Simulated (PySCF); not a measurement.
Gas-phase reaction: t-C₂H₂Cl₂ + H₂ → 2 CH₂Cl

Computed with PySCF (xtb for GFN2) and rigid-rotor harmonic-oscillator thermochemistry at 1 bar. † marks an energy on the PBE0/def2-TZVP geometry and frequencies; other levels use their own. MP2 and CCSD(T) freeze the core. Open shells (unrestricted): CH₂Cl (multiplicity 2); the rest are closed-shell singlets. GFN2 has no spin-polarisation term. CH₂Cl: computed as isolated molecules; such fragments, hydroxides, amides, oligomers or adducts are transient or little studied in the gas. MP2 isn't extrapolated to the basis-set limit. CCSD(T) isn't extrapolated to the basis-set limit.

| level | ΔH°(298 K), kJ |
|---|---|
| CCSD(T)/def2-SVP† | (withheld) |
| GFN2-xTB | 301 |
| MP2/def2-TZVPP† | (withheld) |
| PBE/def2-TZVP† | 214 |
| r2SCAN/def2-TZVP† | 189 |

### Question
Some entries are withheld; supply them.

### Answer

- CCSD(T)/def2-SVP†, ΔH°(298 K), kJ: 222
- MP2/def2-TZVPP†, ΔH°(298 K), kJ: 243
